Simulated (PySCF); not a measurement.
Ranking problems on computed properties.

Each SMILES stands for a single optimised conformer of the isolated species, non-relativistic unless stated. Electronic properties by PySCF.

Dipoles, sizes and rotational constants follow the conformer. The torsions of the flexible species, by atom-mapped SMILES:
- `[O:1]=[C:2]([F:3])[c:4]1[cH:5][cH:6][c:7]([C:8](=[O:9])[F:10])[s:11]1`: O1–C2–C4–C5 180°, C6–C7–C8–O9 180°
- `[CH2:1]=[C:2]=[CH:3][C@H:4]([CH2:5][F:6])[SiH2:7][CH2:8][CH3:9]`: C2–C3–C4–C5 -127°, C3–C4–C5–F6 -69°, C3–C4–Si7–C8 -64°, C4–Si7–C8–C9 -176°
- `[CH3:1][C:2](=[O:3])[OH:4]`: H–O4–C2–C1 180°
- `[CH2:1]=[C:2]([CH3:3])[C@@H:4]1[CH2:5][SiH2:6][C@@H:7]1[CH2:8][F:9]`: C1–C2–C4–C5 -167°, Si6–C7–C8–F9 71°
- `[CH2:1]=[CH:2][c:3]1[cH:4][n:5][n:6]([SiH:7]([CH3:8])[CH3:9])[cH:10]1`: C1–C2–C3–C4 180°, N5–N6–Si7–C8 60°
- `[CH3:1][C:2]1=[C:3]([CH3:4])[P:5]1(=[S:6])[C:7]([F:8])([F:9])[F:10]`: C3–P5–C7–F8 -29°
- `[CH3:1][CH2:2]/[C:3](=[N:4]\[SiH2:5][NH2:6])[C:7]([F:8])([F:9])[F:10]`: C1–C2–C3–N4 -80°, C3–N4–Si5–N6 -136°, C2–C3–C7–F8 -177°, H–N6–Si5–N4 -34°, H–N6–Si5–N4 -172°
- `[O:1]=[S:2](=[O:3])([Cl:4])[c:5]1[cH:6][cH:7][cH:8][cH:9][c:10]1[Cl:11]`: O1–S2–C5–C6 -112°
- `[CH3:1]/[CH:2]=[N:3]\[N:4]=[CH:5]/[CH:6]([CH3:7])[CH3:8]`: C2–N3–N4–C5 -102°, N4–C5–C6–C7 111°

The conformers of `C=C[C@@H]1C[C@@H](F)CC[SiH2]1`, `CC(C)[C@@H]1C=NNC1` and `C1CNN(C2CC2)C1` aren't listed.

Question: Rank by smallest rotational constant, highest first (GFN2-xTB).
A. `C(O)(=O)C`
B. `C=C=C[C@H](CF)[SiH2]CC`
C. `O=C(F)c1ccc(C(=O)F)s1`
D. `C1[C@@H](C(C)=C)[C@@H](CF)[SiH2]1`

Answer: A (5.380 GHz), D (0.804 GHz), B (0.588 GHz), C (0.439 GHz).

By how much do the two ends of that ranking differ?

By 4.941 GHz, between `CC(=O)O` and `O=C(F)c1ccc(C(=O)F)s1`.

Question: Rank by HOMO energy, lowest first (PBE0/pcSseg-1 at GFN2-xTB geometries).
A. `O=S(=O)(Cl)c1ccccc1Cl`
B. `CC1=C(P1(=S)C(F)(F)F)C`
C. `C=C[C@@H]1C[C@@H](F)CC[SiH2]1`
D. `CC(C)/C=N\N=C/C`
E. `C=Cc1cnn([SiH](C)C)c1`
F. `[SiH2](N)/N=C(/C(F)(F)F)CC`
G. `O=C(F)c1ccc(C(=O)F)s1`

Answer: G (-8.56 eV), A (-7.99 eV), F (-7.42 eV), C (-7.00 eV), B (-6.75 eV), D (-6.63 eV), E (-6.28 eV).

Give the two extremes of that set in hartree.

`O=C(F)c1ccc(C(=O)F)s1`: -0.315 Eh; `C=Cc1cnn([SiH](C)C)c1`: -0.231 Eh.

Question: Rank by dipole moment, highest first (PBE0/pcSseg-1 at GFN2-xTB geometries).
A. `O=C(F)c1ccc(C(=O)F)s1`
B. `CC/C(=N\[SiH2]N)C(F)(F)F`
C. `O=S(=O)(Cl)c1ccccc1Cl`
D. `C/C=N\N=C/C(C)C`

Answer: C (5.61 D), A (3.11 D), B (2.77 D), D (2.33 D).

By how much do the two ends of that ranking differ?

By 3.28 D, between `O=S(=O)(Cl)c1ccccc1Cl` and `C/C=N\N=C/C(C)C`.

Question: Rank by HOMO–LUMO gap, highest first (PBE0/pcSseg-1 at GFN2-xTB geometries).
A. `CC(=O)O`
B. `CC(C)[C@@H]1C=NNC1`
C. `C=C(C)[C@@H]1C[SiH2][C@@H]1CF`
D. `CC1P(C=1C)(C(F)(F)F)=S`
E. `CC/C(=N\[SiH2]N)C(F)(F)F`
F. `O=C(F)c1ccc(C(=O)F)s1`
G. `C1CNN(C2CC2)C1`
H. `FC[C@@H](C=C=C)[SiH2]CC`

Answer: A (8.43 eV), H (7.31 eV), C (7.13 eV), G (6.95 eV), B (6.38 eV), E (6.19 eV), D (5.99 eV), F (5.14 eV).

Time and hardware: 12 timed runs behind this (PBE0/pcSseg-1 NMR shielding; inputs of 8 to 22 atoms) needed 3.8 s to 2.1 min of wall time each (median 66 s), on one thread of various Arm Neoverse and Intel Xeon processors (where recorded). Some hosts were shared with other jobs.
